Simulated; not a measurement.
We consider antifluorite Na2Se, described by PBE-D3(BJ) (plane waves, PAW).

Run with plane-wave cutoff 520 eV, 8×8×8 k mesh, Fermi–Dirac smearing 0.01 eV, scalar-relativistic PAW data made under PBE.

A third-order Birch–Murnaghan fit to the energies gives V0 = 25.154 Å³/atom, B0 = 27.3 GPa, B′ = 4.3.

```csv
V (Å³/atom),P (GPa)
23.645,___
24.148,___
24.651,0.575
25.155,-0.001
25.658,-0.518
26.161,___
26.664,-1.403
```

**Question.** Estimate the withheld pressures from this fit; the answers are the runs' own values.

**Answer.** 
- 23.645, P (GPa): 1.928
- 24.148, P (GPa): 1.215
- 26.161, P (GPa): -0.984

The formula P = (3/2) B0 (x^(7/3) − x^(5/3)) [1 + (3/4)(B′ − 4)(x^(2/3) − 1)] with x = V0/V meets the computed pressures within 0.01 GPa when these rounded values are put in.
